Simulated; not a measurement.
Rock-salt MgSe was calculated with HSE06 (plane waves, PAW).

Settings: plane-wave cutoff 520 eV, 8×8×8 k mesh, scalar-relativistic PAW data made under PBE.

Computed at the level's own relaxed cell.

### Question
Predict the Voigt–Reuss–Hill shear modulus (Hill average), elastic constant C11, elastic constant C44 and elastic constant C12.

### Answer

Voigt–Reuss–Hill shear modulus (Hill average): 45.4 GPa
elastic constant C11: 125 GPa
elastic constant C44: 46.4 GPa
elastic constant C12: 36.9 GPa

Elastic constants are with the ions relaxed.

The computed numbers hold no vibrational or temperature effects.
